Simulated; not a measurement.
`C=CCOC=O` + `NCF` → `C=CNCF` + `COC=O`  (substitution at a C–C bond)

Isolated molecules relaxed with PBE0-D4/def2-TZVP; ΔE leaves out vibrations. CCSD(T)/CBS is the MP2 limit (def2-TZVPP, def2-QZVPP) plus CCSD(T) − MP2 in def2-TZVPP, frozen cores. DFT in def2-TZVPP. One conformer a species, not always the lowest.

`C=CCOC=O`:

Cartesian coordinates in Å:
```
C 1.946 -0.594 1.013
C 0.683 -0.816 0.685
C -0.246 0.249 0.227
O -0.822 -0.169 -1.022
C -1.751 0.641 -1.520
O -2.130 1.661 -1.024
H 2.584 -1.389 1.381
H 2.388 0.394 0.931
H 0.262 -1.815 0.766
H -1.058 0.408 0.943
H 0.268 1.203 0.089
H -2.123 0.227 -2.469
```

`NCF`:

```xyz
7

N    -0.683   -0.568   -0.097
C     0.534    0.126   -0.030
F     0.406    1.449    0.428
H    -1.124   -0.673    0.805
H    -1.334   -0.155   -0.749
H     1.214   -0.370    0.664
H     0.986    0.192   -1.022
```

`C=CNCF`:

```xyz
11

C     1.381   -0.873   -0.108
C     1.017    0.395    0.069
N    -0.275    0.882    0.184
C    -1.396    0.049    0.116
F    -1.656   -0.428   -1.173
H     2.430   -1.131   -0.097
H     0.668   -1.670   -0.275
H     1.771    1.168    0.183
H    -0.412    1.844   -0.075
H    -1.242   -0.832    0.745
H    -2.285    0.597    0.431
```

`COC=O`:

Cartesian coordinates in Å:
```
C 0.436 -0.087 0.925
O 0.182 -0.703 -0.337
C -0.524 0.029 -1.194
O -0.947 1.129 -0.991
H -0.502 0.142 1.434
H 1.015 -0.808 1.497
H 1.000 0.837 0.792
H -0.660 -0.537 -2.127
```

Task: Is it downhill or uphill in electronic energy at CCSD(T)/CBS, and by how much? (Best estimate.)

Result: Computed: Uphill: ΔE = +3.6 kcal/mol.

Task: What do these levels give: ωB97X-V, ωB97M-V, PBE, r2SCAN, PBE0, HF/def2-TZVPP, SCS-MP2/def2-TZVPP, MP2/def2-QZVPP, SCS-MP2/def2-QZVPP, HF/CBS(def2), MP2/CBS(def2), CCSD/CBS(def2)? (An estimate is asked.)

Result: Computed: ωB97X-V 2.3, ωB97M-V 2.6, PBE 1.4, r2SCAN 1.4, PBE0 1.9, HF/def2-TZVPP 3.9, SCS-MP2/def2-TZVPP 3.5, MP2/def2-QZVPP 3.1, SCS-MP2/def2-QZVPP 3.5, HF/CBS(def2) 3.9, MP2/CBS(def2) 3.2, CCSD/CBS(def2) 3.8 kcal/mol.

Largest T1 diagnostic among the species: 0.015.

Wall times of runs on species here (7 to 12 atoms): PBE0-D4/def2-TZVPP single point (4 runs), 1.1 to 1.9 s each; B97M-V/def2-TZVPP single point (3 runs), 3.8 to 5.5 s each; wB97M-V/def2-TZVPP single point (4 runs), 4.3 to 7.5 s each; MP2/def2-QZVPP single point (4 runs), 6 to 16 s each; CCSD(T)/def2-TZVPP single point (4 runs), 13 s to 1.9 min each; PBE0-D4/def2-TZVP vibrational analysis (3 runs), 32 s to 1.8 min each. They ran on 2 to 4 threads of Arm Neoverse V2 (where recorded). Some hosts were shared, and the program was a development build.
